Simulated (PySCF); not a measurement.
Gas-phase reaction: 2 Al(CH3)2OH → 2 AlO + 4 H2 + C4H6 (butadiene)

Computed with PySCF and rigid-rotor harmonic-oscillator thermochemistry at 1 bar. † marks an energy on the PBE0/def2-TZVP geometry and frequencies; other levels use their own. Open shells (unrestricted): AlO (multiplicity 2); the rest are closed-shell singlets. Al(CH3)2OH: computed as isolated molecules; such fragments, hydroxides, amides, oligomers or adducts are transient or little studied in the gas.

BLYP/def2-TZVP† gives ΔH°(298 K) = 836 kJ.

Problem. What do ωB97X-V/def2-TZVP†, PBE0/def2-QZVP†, PBE0/def2-TZVP give?

Solution. ωB97X-V/def2-TZVP†: 1069 kJ; PBE0/def2-QZVP†: 1047 kJ; PBE0/def2-TZVP: 1037 kJ. For scale, ΔH°(298 K) is 836 kJ at this level, 1042 kJ at ωB97M-V/def2-TZVP†, and runs from 836 to 1092 kJ over the 13 levels computed.
